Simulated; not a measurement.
Reaction: C2H4 (ethene, SMILES C=C) → C2H4+ (parent SMILES C=C, doublet) + e-
Each species at its own B3LYP-D3(BJ)/def2-TZVP minimum.

Total energies in hartree. Radicals and triplets start from unrestricted determinants; spin-orbit coupling is neglected. Cores are frozen in correlated methods. No relativity.

| species | HF/cc-pVTZ | CCSD(T)/cc-pVTZ | HF/cc-pVQZ | CCSD(T)/cc-pVQZ | CCSDT(Q)/cc-pVTZ |
|---|---|---|---|---|---|
| 1: C2H4 (SMILES C=C) | -78.06404 | -78.43863 | -78.06933 | -78.46163 | -78.43977 |
| 2: C2H4+ (parent SMILES C=C, doublet) | -77.73805 | -78.05473 | -77.74292 | -78.07510 | -78.05599 |

Work out the adiabatic ionisation energy (0 K, harmonic B3LYP-D3(BJ) zero-point energies) in eV: take Hartree-Fock from cc-pVQZ, extrapolate the CCSD(T) correlation energy as X^-3 (X = 3, 4), and add CCSDT(Q) - CCSD(T) in cc-pVTZ. The further terms named in the bracket sum to -0.00234 hartree. 1 hartree = 27.211 eV.


Species 1: correlation (64·(-0.39230) - 27·(-0.37459))/37 = -0.40522; step -0.00114; E1 = -78.06933 + (-0.40522) + (-0.00114) = -78.47569
Species 2: correlation (64·(-0.33218) - 27·(-0.31668))/37 = -0.34349; step -0.00126; E2 = -77.74292 + (-0.34349) + (-0.00126) = -78.08767
-1·E1 +1·E2 -0.00234 = 0.38568 hartree = 10.49 eV. Measured: 10.51 eV (CCCBDB table in ASE). The composite differs from it by -0.02 eV; core, relativistic and spin-orbit terms are not in it.
